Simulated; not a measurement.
Candidate structures of ZnSe, relaxed level by level: ZnSe (model structure, started from the WC type, P-6m2, No. 187, 2 atoms in the cell); wurtzite ZnSe (metastable phase); zinc-blende ZnSe. Levels: LDA (plane waves, PAW), PBE (plane waves, PAW), PBEsol (PAW), r²SCAN (plane waves, PAW).

Problem. Which structure has the lowest energy at each level, and how far above it lie the others?

Solution. Lowest: LDA, zinc-blende ZnSe (within 10 meV/atom of wurtzite ZnSe (metastable phase), too close to call); PBE, zinc-blende ZnSe (within 10 meV/atom of wurtzite ZnSe (metastable phase), too close to call); PBEsol, zinc-blende ZnSe (within 10 meV/atom of wurtzite ZnSe (metastable phase), too close to call); r²SCAN, zinc-blende ZnSe (within 10 meV/atom of wurtzite ZnSe (metastable phase), too close to call). Energies above the lowest of these candidates, meV/atom:

| structure | LDA | PBE | PBEsol | r²SCAN |
|---|---|---|---|---|
| zinc-blende ZnSe | 0 | 0 | 0 | 0 |
| wurtzite ZnSe (metastable phase) | 5 | 5 | 4 | 4 |
| ZnSe (model structure, started from the WC type, P-6m2, No. 187, 2 atoms in the cell) | 493 | 522 | 482 | 587 |

Zinc-blende ZnSe was started from the prototype structure, wurtzite ZnSe from a published cell.

Static-lattice energies; unlike cells have unlike k meshes, which leaves some meV/atom of uncertainty, and other structures than these can lie lower.

A model structure was made by putting elements into a prototype or built by hand; it is no filed structure, need not be a known phase, and can be a saddle point held by its symmetry.
